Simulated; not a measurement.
**C2H3NO: rigid scan of one bond length**

A script is to give a rigid scan of one bond length; the system is C2H3NO.

Program: an electronic-structure code, driven from Python. Level of theory: MP2/def2-SVP. These are calculated values, not measurements.

## 1. The structure

Bond lengths: N1–C2 1.232 Å, C2–C3 1.488 Å, C3–O4 1.189 Å, N1–H5 1.043 Å, C2–H6 1.108 Å, C3–H7 1.151 Å. Angles: N1–C2–C3 119.3°, N1–C2–H6 123.4°, C3–C2–H6 117.4°, C2–N1–H5 113.3°, C2–C3–O4 124.0°, C2–C3–H7 113.9°, O4–C3–H7 121.7°.

c2h3no.xyz, read by the script:

```xyz
7

N    -0.95780    1.04520   -0.39120
C    -0.14800    0.54630    0.39120
C     0.50250   -0.74490    0.03980
O     0.35150   -1.30380   -0.99870
H    -1.10220    0.47630   -1.25340
H     0.13960    1.01660    1.35260
H     1.27560   -1.10370    0.81400
```

## 2. Script

File scan.py:

```python
"""Potential curve of C2H3NO along one bond."""

import dft as az
import matplotlib.pyplot as plt
import numpy as np

BASIS = "def2-SVP"
METHOD = "MP2"

system = az.Crystal.molecule_from_extxyz("c2h3no.xyz")

symbols = [site.symbol for site in system.cartesian_sites]
start = np.array([site.position_ang for site in system.cartesian_sites])
axis = (start[5] - start[1]) / np.linalg.norm(start[5] - start[1])
moving = [5]
lengths, energies = [0.975, 1.02, 1.064, 1.108, 1.153, 1.197, 1.241, 1.308], []
for length in lengths:
    xyz = start.copy()
    xyz[moving] += (length - np.linalg.norm(start[5] - start[1])) * axis
    point = az.Crystal.molecule()
    for symbol, xyz in zip(symbols, xyz):
        point = point.atom(symbol, xyz.tolist())
    base = (
        point.calculation()
        .basis(gaussian=BASIS)
        .correlation(METHOD)
    )
    rep = base.run(threads=1).report
    energies.append(rep["free_energy_ev"])
    print(f"r = {length:6.3f} A  E = {energies[-1]:.5f} eV  <S^2> = {abs(rep['mean_field']['state']['spin_squared']):.3f}")

# quartic fit about the minimum
fit = np.polynomial.Polynomial.fit(lengths, np.array(energies) - min(energies), 4).convert()
roots = [r.real for r in fit.deriv().roots() if abs(r.imag) < 1e-9 and fit.deriv(2)(r.real) > 0]
r_e = min(roots, key=lambda r: abs(r - lengths[int(np.argmin(energies))]))
print(f"minimum of the fit at {r_e:.4f} A, force constant {fit.deriv(2)(r_e):.2f} eV/A^2")
plt.figure(figsize=(4.5, 3))
plt.plot(lengths, np.array(energies) - min(energies), "o-")
plt.xlabel("bond length (A)")
plt.ylabel("E - E(min) (eV)")
plt.tight_layout()
plt.savefig("scan.png", dpi=100)
```

## 3. What the engine is handed

The package turns the script's settings into the engine's input (first run):

```yaml
crystal:
  periodic: [false, false, false]
  atoms:
    - { symbol: "N", position_ang: [-0.9578, 1.0452, -0.3912] }
    - { symbol: C, position_ang: [-0.148, 0.5463, 0.3912] }
    - { symbol: C, position_ang: [0.5025, -0.7449, 0.0398] }
    - { symbol: O, position_ang: [0.3515, -1.3038, -0.9987] }
    - { symbol: H, position_ang: [-1.1022, 0.4763, -1.2534] }
    - { symbol: H, position_ang: [0.10502385003204498, 0.9600590982964907, 1.2370175570959945] }
    - { symbol: H, position_ang: [1.2756, -1.1037, 0.814] }
basis:
  gaussian:
    orbitals: def2-SVP
correlation:
  method: mp2
```

## 4. The run

Command:

```
$ python scan.py
```

What it wrote:

```text
r =  0.975 A  E = -5637.53431 eV  <S^2> = 0.000
r =  1.020 A  E = -5637.75047 eV  <S^2> = 0.000
r =  1.064 A  E = -5637.85543 eV  <S^2> = 0.000
r =  1.108 A  E = -5637.87815 eV  <S^2> = 0.000
r =  1.153 A  E = -5637.83529 eV  <S^2> = 0.000
r =  1.197 A  E = -5637.74360 eV  <S^2> = 0.000
r =  1.241 A  E = -5637.61440 eV  <S^2> = 0.000
r =  1.308 A  E = -5637.36604 eV  <S^2> = 0.000
minimum of the fit at 1.0998 A, force constant 34.73 eV/A^2
```

Run time: 4.7 s. Hardware: 1 thread of Intel Xeon 6975P-C (Granite Rapids), shared host; peak memory 0.23 GiB.

## 5. What changed from run to run

The engine's inputs for some of the other runs:

Run 3, against run 1:

```diff
@@ -9 +9 @@
-    - { symbol: H, position_ang: [0.10502385003204498, 0.9600590982964907, 1.2370175570959945] }
+    - { symbol: H, position_ang: [0.12812038608625217, 0.9978278775256063, 1.3142255187180905] }
```

Run 4, against run 1:

```diff
@@ -9 +9 @@
-    - { symbol: H, position_ang: [0.10502385003204498, 0.9600590982964907, 1.2370175570959945] }
+    - { symbol: H, position_ang: [0.1395388982928265, 1.0165000829871915, 1.352395746935756] }
```

Run 5, against run 1:

```diff
@@ -9 +9 @@
-    - { symbol: H, position_ang: [0.10502385003204498, 0.9600590982964907, 1.2370175570959945] }
+    - { symbol: H, position_ang: [0.15121692214045934, 1.035596656754722, 1.3914334803401864] }
```

Lines on the test bed's own set-up are left out of the output.

## 6. What each run gave

The 8 runs, in the order started:

| run | distance (Å) | energy from run 4 (eV) | iterations in all | CPU time (s) |
| --- | --- | --- | --- | --- |
| 1 | 0.97 | 0.3438 | 16 | 0.5 |
| 2 | 1.02 | 0.1277 | 16 | 0.49 |
| 3 | 1.06 | 0.0227 | 16 | 0.52 |
| 4 | 1.11 | 0.0000 | 16 | 0.49 |
| 5 | 1.15 | 0.0429 | 16 | 0.42 |
| 6 | 1.20 | 0.1345 | 16 | 0.43 |
| 7 | 1.24 | 0.2637 | 16 | 0.43 |
| 8 | 1.31 | 0.5121 | 16 | 0.42 |

## 7. Outcome

```
                        quantity     value
bond length at the fit's minimum  1.0998 Å
                   runs compared         8
                 range of energy  0.512 eV
      lowest point, distance (Å)      1.11
```

The curve has its lowest point inside the range, at 1.11. The ends stand 0.344 and 0.512 eV above it. The distance scanned is the script's pair 1, 5. The rest of the molecule is held rigid at a force-field or estimated start geometry, and the basis set is modest; single-reference methods fail as a bond breaks. The orbitals are restricted, so S² is zero by construction.
